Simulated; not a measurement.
**AlBH₃O radical: geometry optimisation**

Aim: relax AlBH₃O radical at this level.

Method: UKS B3LYP-D4/def2-SVP; program: unnamed code.

### 1 Where the work starts

SMILES `O[B][AlH2]`, 6 atoms, charge 0, spin multiplicity 2.

Atoms are counted from 1 here; the program's logs count them from 0.

Bond lengths: O1–B2 1.319 Å, O1–H4 0.980 Å, B2–Al3 2.038 Å, Al3–H5 1.599 Å, Al3–H6 1.599 Å. Angles: B2–O1–H4 116.7°, O1–B2–Al3 177.6°, B2–Al3–H5 117.1°, B2–Al3–H6 117.1°, H5–Al3–H6 125.8°.

Geometry (Å):

```
O    -1.2885   -1.5693   -0.3987
B    -0.5166   -0.5343   -0.1279
Al    0.6064    1.1072    0.3155
H    -0.8428   -2.3772   -0.7295
H     0.8699    2.1517   -0.8665
H     1.1716    1.2219    1.8071
```

### 2 Relaxation

File input.yaml:

```yaml
crystal:
  periodic: [false, false, false]
  atoms:
    - { symbol: O, position_ang: [-1.288531, -1.569257, -0.398729] }
    - { symbol: B, position_ang: [-0.51662, -0.534343, -0.127853] }
    - { symbol: Al, position_ang: [0.606449, 1.107211, 0.315516] }
    - { symbol: H, position_ang: [-0.842805, -2.377196, -0.729502] }
    - { symbol: H, position_ang: [0.869891, 2.151658, -0.866491] }
    - { symbol: H, position_ang: [1.171626, 1.221937, 1.807059] }
magnetization:
  spin_polarized: true
  initial_magnetization: 1
basis:
  gaussian: { orbitals: def2-SVP }
hamiltonian:
  xc: { name: B3LYP }
  dispersion: d4
output:
  forces: true
relax:
  f_tol: 0.003
  max_steps: 120
```

Started as:

```console
$ dft run input.yaml --threads 1 --pin off --max-ram 2560MiB --backend cpu --events-out ev --progress --plain --runs-dir out
```

Output:

```text
Warning: RAYON_NUM_THREADS=1 ignored (pool sized by the plan → 1); use --threads N
The last accepted step is kept in <dir> (removed where the run ends without a failure and the disk answers)
Engine: dft, aarch64-unknown-linux-gnu
Functional definition: B3LYP
  parameter a0 = 0.2
  parameter ax = 0.72
  parameter ac = 0.81
  exchange = (1 - a0 - ax)*slater_x + ax*b88_x + a0*exact_x
  correlation = (1 - ac)*vwn_rpa_c + ac*lyp_c
638 factors; integrals over basis functions are off by at most 4.4e-4 eV
mean field evaluation 1: about -9361.1504 eV, gradient 3.0e1 eV
mean field evaluation 2: about -9354.1419 eV, gradient 5.3e1 eV
mean field evaluation 4: about -9364.4622 eV, gradient 1.2e0 eV
mean field evaluation 8: about -9364.4902 eV, gradient 1.9e-2 eV
mean field evaluation 16: about -9364.4902 eV, gradient 1.9e-5 eV
mean field -9364.49019828 eV, -344.1386673074 hartree, gradient 1.9e-5 eV, S^2 0.752050; 2 other end points of the search recorded, 0 dependent functions left out
the calculation of the forces begins
reference -9364.49043526 eV, -344.1386760160 hartree; 15, 14 occupied and 46, 47 virtual orbitals, 638 factors
relax step   1: F+E_penalty+E_count = -9364.61916661 eV  Δ(F+E_penalty+E_count) = +0.000e0 eV  max|allowed force component| = 4.016e-1 eV/Å  Δτ_max = 0.0000 Å  (36 SCF iters, accepted)
these checks for a lower state are left out or cut short: starts, cluster_reference, orbital_swaps, neighbouring_geometries, increment
638 factors; integrals over basis functions are off by at most 4.3e-4 eV
mean field -9364.49620477 eV, -344.1388880419 hartree, gradient 1.8e-5 eV, S^2 0.752016; 0 other end points of the search recorded, 0 dependent functions left out
the calculation of the forces begins
reference -9364.49644115 eV, -344.1388967285 hartree; 15, 14 occupied and 46, 47 virtual orbitals, 638 factors
relax step   2: F+E_penalty+E_count = -9364.62549546 eV  Δ(F+E_penalty+E_count) = -6.329e-3 eV  max|allowed force component| = 1.580e-1 eV/Å  Δτ_max = 0.0178 Å  (28 SCF iters, accepted)
these checks for a lower state are left out or cut short: starts, cluster_reference, orbital_swaps, neighbouring_geometries, increment
638 factors; integrals over basis functions are off by at most 4.3e-4 eV
mean field evaluation 32: about -9364.4965 eV, gradient 1.2e-5 eV
mean field -9364.49650018 eV, -344.1388988979 hartree, gradient 1.2e-5 eV, S^2 0.752004; 0 other end points of the search recorded, 0 dependent functions left out
the calculation of the forces begins
reference -9364.49673628 eV, -344.1389075745 hartree; 15, 14 occupied and 46, 47 virtual orbitals, 638 factors
relax step   3: F+E_penalty+E_count = -9364.62591036 eV  Δ(F+E_penalty+E_count) = -4.149e-4 eV  max|allowed force component| = 3.784e-2 eV/Å  Δτ_max = 0.0044 Å  (28 SCF iters, accepted)
these checks for a lower state are left out or cut short: starts, cluster_reference, orbital_swaps, neighbouring_geometries, increment
638 factors; integrals over basis functions are off by at most 4.2e-4 eV
mean field -9364.49662730 eV, -344.1389035694 hartree, gradient 1.1e-5 eV, S^2 0.752002; 0 other end points of the search recorded, 0 dependent functions left out
the calculation of the forces begins
reference -9364.49686351 eV, -344.1389122499 hartree; 15, 14 occupied and 46, 47 virtual orbitals, 638 factors
relax step   4: F+E_penalty+E_count = -9364.62598579 eV  Δ(F+E_penalty+E_count) = -7.543e-5 eV  max|allowed force component| = 1.408e-2 eV/Å  Δτ_max = 0.0087 Å  (28 SCF iters, accepted)
these checks for a lower state are left out or cut short: starts, cluster_reference, orbital_swaps, neighbouring_geometries, increment
638 factors; integrals over basis functions are off by at most 4.2e-4 eV
mean field -9364.49664297 eV, -344.1389041452 hartree, gradient 1.6e-5 eV, S^2 0.752003; 0 other end points of the search recorded, 0 dependent functions left out
the calculation of the forces begins
reference -9364.49687918 eV, -344.1389128258 hartree; 15, 14 occupied and 46, 47 virtual orbitals, 638 factors
relax step   5: F+E_penalty+E_count = -9364.62602060 eV  Δ(F+E_penalty+E_count) = -3.481e-5 eV  max|allowed force component| = 2.860e-3 eV/Å  Δτ_max = 0.0031 Å  (28 SCF iters, accepted)
638 factors; integrals over basis functions are off by at most 4.2e-4 eV
mean field evaluation 64: about -9363.6403 eV, gradient 4.1e0 eV
mean field -9364.49664297 eV, -344.1389041452 hartree, gradient 1.6e-5 eV, S^2 0.752003; 3 other end points of the search recorded, 0 dependent functions left out
the calculation of the forces begins
reference -9364.49687918 eV, -344.1389128258 hartree; 15, 14 occupied and 46, 47 virtual orbitals, 638 factors
Total energy: -9364.62625681 eV, -344.1436673660 hartree
Atom 0 at    -1.278890    -1.564988    -0.398784 Å, force     0.000489    -0.001673    -0.000199 eV/Å
Atom 1 at    -0.515682    -0.533327    -0.127115 Å, force    -0.002860     0.002614     0.000571 eV/Å
Atom 2 at     0.605556     1.100104     0.313234 Å, force    -0.001520    -0.002127    -0.001478 eV/Å
Atom 3 at    -0.845791    -2.370525    -0.726877 Å, force     0.002350     0.002736     0.000351 eV/Å
Atom 4 at     0.868357     2.143201    -0.850024 Å, force     0.000413    -0.001345    -0.000018 eV/Å
Atom 5 at     1.166460     1.225544     1.789566 Å, force     0.001129    -0.000205     0.000772 eV/Å
Dipole moment:    -0.100854    -0.649929    -0.214178 e Å
```

It took 13 s on 1 thread of Arm Neoverse V2, shared host; peak memory 0.14 GiB.

The steps of the relaxation:

```tsv
step	energy from step 1 (eV)	largest force component (eV/Å)
1	0.0000	0.4016
2	-0.0063	0.1580
3	-0.0067	0.0378
4	-0.0068	0.0141
5	-0.0069	0.0029
```

Bond lengths before and after, largest changes first:

```tsv
bond	before (Å)	after (Å)	change (Å)
Al3–H6	1.599	1.584	-0.015
Al3–H5	1.599	1.584	-0.015
O1–H4	0.980	0.972	-0.009
B2–Al3	2.038	2.030	-0.008
O1–B2	1.319	1.312	-0.007
```

### 3 What came out

| quantity | value |
| --- | --- |
| energy gained | 0.0069 eV |
| root mean square move | 0.012 Å |
| dipole moment | 3.32 D |

Bond lengths: O1–B2 1.312 Å, O1–H4 0.972 Å, B2–Al3 2.030 Å, Al3–H5 1.584 Å, Al3–H6 1.584 Å. Angles: B2–O1–H4 117.6°, O1–B2–Al3 177.9°, B2–Al3–H5 117.5°, B2–Al3–H6 117.5°, H5–Al3–H6 125.0°. No frequencies were computed here.
